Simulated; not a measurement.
System: TlSe (I4/mcm, No. 140). Method: PBE (PAW).

Run with plane-wave cutoff 520 eV, scalar-relativistic PAW data made under PBE.

Computed at the level's own relaxed cell.

### Question
What does this level give for the lattice constant a and c axis length?

### Answer

- lattice constant a = 8.253 Å
- c axis length = 7.150 Å

Note: the volume lies 9 % above that of the published cell.

Spin–orbit coupling is not included; it can shift volumes and moduli of such heavy elements.

Static lattice: no zero-point or thermal effects.

Cost on a shared machine: around 2.5 core-minutes (rough).

The program is an electronic-structure code.
